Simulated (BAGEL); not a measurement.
# NaF (SMILES [F][Na]) at HF/6-31G(d) (density fitting with qzvpp-jkfit, spherical functions)

What is the vertical ionisation energy of NaF at HF/6-31G* (density fitting with qzvpp-jkfit, spherical functions)? 

The calculation is run with BAGEL 1.2.2.

9 further runs of the same task are left out: 9 set aside as unsound or not needed.

**1. The structure to begin with**

The species is NaF (2 atoms), meant as a singlet with charge 0. SMILES: `[F][Na]`. The coordinates come from a PBE0-D4/def2-TZVP relaxation.

Bond lengths: F1–Na2 1.922 Å.

**2. The energy at HF/6-31G(d) (density fitting with qzvpp-jkfit, spherical functions)**

hf.json

```json
{ "bagel" : [

{
  "title" : "molecule",
  "basis" : "6-31gs.json",
  "df_basis" : "qzvpp-jkfit",
  "angstrom" : true,
  "geometry" : [
    { "atom" : "F", "xyz" : [   -0.804100,    0.240100,   -0.422400 ] },
    { "atom" : "Na", "xyz" : [    0.833600,   -0.300300,    0.426500 ] }
  ]
},
{ "title" : "hf" },
{ "title" : "print", "file" : "orbitals.molden", "orbitals" : true }

]}
```

The basis set 6-31G* is read from a file made from the Basis Set Exchange's data (not shown).

Run with:

```
$ BAGEL_NUM_THREADS=1 BAGEL hf.json > hf.out
```

Standard output:

```text
* using 1 threads per process

  ===============================================================
  ===============================================================

  *** Geometry ***

  { "atom" : "F", "xyz" : [     -1.519529,      0.453723,     -0.798220 ] },
  { "atom" : "Na", "xyz" : [      1.575276,     -0.567485,      0.805968 ] },

  Number of auxiliary basis functions:      189

  Since a DF basis is specified, we compute 2- and 3-index integrals:
    o Being stored without compression. Storage requirement is 0.002 GB

  Number of basis functions:       32
  Number of electrons      :       20

    * METHOD: MOLECULE                             0.03

  *** RHF ***

  === Nuclear Repulsion ===
    27.2549436056

      * DIIS with orbital gradients will be used.

  === RHF iteration (6-31gs.json) ===
      0       -261.12441610          0.04368013           0.00
      1       -261.20912158          0.03422120           0.00
      2       -261.30019940          0.00084166           0.00
      3       -261.30032256          0.00021356           0.00
      4       -261.30033235          0.00003830           0.00
      5       -261.30033278          0.00000868           0.00
      6       -261.30033281          0.00000205           0.00
      7       -261.30033281          0.00000041           0.00
      8       -261.30033281          0.00000009           0.00
      9       -261.30033281          0.00000004           0.00
     10       -261.30033281          0.00000000           0.00
    * SCF iteration converged.

    * Permanent dipole moment:
           (   -2.677921,     0.883647,    -1.388097) a.u.

    * METHOD: HF                                   0.05

    * METHOD: PRINT                                0.00

  ===============================================================
```

Run time: 0.24 s. Hardware: 1 thread of Arm Neoverse V1, shared host.

**3. The doublet cation, same level**

job.json

```json
{ "bagel": [

{
  "title": "molecule",
  "basis": "6-31gs.json",
  "df_basis": "qzvpp-jkfit",
  "angstrom": true,
  "geometry": [
    { "atom": "F", "xyz": [   -0.804100,    0.240100,   -0.422400 ] },
    { "atom": "Na", "xyz": [    0.833600,   -0.300300,    0.426500 ] }
  ]
},
{
  "title": "uhf",
  "charge": 1,
  "nopen": 1
},
{
  "title": "print",
  "file": "orbitals.molden",
  "orbitals": true
}

]}
```

The basis set 6-31G* is read from a file made from the Basis Set Exchange's data (not shown).

Run with:

```
$ BAGEL_NUM_THREADS=1 BAGEL job.json > job.out
```

Standard output:

```text
* using 1 threads per process

  ===============================================================
  ===============================================================

  *** Geometry ***

  { "atom" : "F", "xyz" : [     -1.519529,      0.453723,     -0.798220 ] },
  { "atom" : "Na", "xyz" : [      1.575276,     -0.567485,      0.805968 ] },

  Number of auxiliary basis functions:      189

  Since a DF basis is specified, we compute 2- and 3-index integrals:
    o Being stored without compression. Storage requirement is 0.002 GB

  Number of basis functions:       32
  Number of electrons      :       20

    * METHOD: MOLECULE                             0.03

  *** Open-shell HF ***

  === Nuclear Repulsion ===
    27.2549436056

      * DIIS with orbital gradients will be used.

  === UHF iteration (6-31gs.json) ===
      0       -261.00792920          0.01529822           0.00
      1       -261.01669982          0.00443434           0.00
      2       -261.01757676          0.00190003           0.00
      3       -261.01770105          0.00038614           0.00
      4       -261.01773343          0.00005678           0.00
      5       -261.01773567          0.00000494           0.00
      6       -261.01773579          0.00000105           0.00
      7       -261.01773580          0.00000034           0.00
      8       -261.01773580          0.00000003           0.00
      9       -261.01773580          0.00000001           0.00
    * SCF iteration converged.

    * S^2 (UHF) is 0.7529

    * Permanent dipole moment:
           (   -1.267384,     0.418205,    -0.656947) a.u.

    * METHOD: UHF                                  0.07

    * METHOD: PRINT                                0.00

  ===============================================================
```

It took 0.26 s on 1 thread of Arm Neoverse V1, shared host.

**4. Summary of results**

Level: HF/6-31G* (density fitting with qzvpp-jkfit, spherical functions).

| quantity | value |
| --- | --- |
| singlet NaF: total energy | -261.30033 Eh |
| singlet NaF: dipole moment | 7.99 D |
| singlet NaF: HOMO energy | -10.88 eV |
| singlet NaF: LUMO energy | -0.17 eV |
| singlet NaF: HOMO–LUMO gap | 10.71 eV |
| doublet cation: total energy | -261.01774 Eh |
| doublet cation: ⟨S²⟩ | 0.753 |
| vertical ionisation energy (to the doublet cation) | 7.690 eV |

In words: Removing an electron at fixed nuclei costs 7.69 eV (177 kcal/mol). The negative HOMO energy of the first species, 10.88 eV, lies 3.19 eV above that difference.
